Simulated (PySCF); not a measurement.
Gas-phase reaction: 2 Al(CH₃)₂Cl + C₄H₈ (isobutene) = 2 Al(CH₃)₃ + t-C₂H₂Cl₂

Method: PySCF energies plus ideal-gas RRHO corrections (1 bar). † marks an energy on the PBE0/def2-TZVP geometry and frequencies; other levels use their own. 6-31G* has spherical d functions here. All species are closed-shell singlets. B3LYP is the form with VWN-RPA correlation. Al(CH₃)₂Cl: computed as isolated molecules; such fragments, hydroxides, amides, oligomers or adducts are transient or little studied in the gas.

PBE/def2-SVP gives ΔH°(298 K) = 395 kJ.

Q: What do B3LYP/def2-TZVP†, HF/6-31G*, PBE0/def2-TZVP give?

A: B3LYP/def2-TZVP†: 394 kJ; HF/6-31G*: 449 kJ; PBE0/def2-TZVP: 393 kJ. For scale, ΔH°(298 K) is 395 kJ at this level, 400 kJ at ωB97M-V/def2-TZVP†, and runs from 374 to 449 kJ over the 18 levels computed († marks an energy on the PBE0/def2-TZVP geometry).
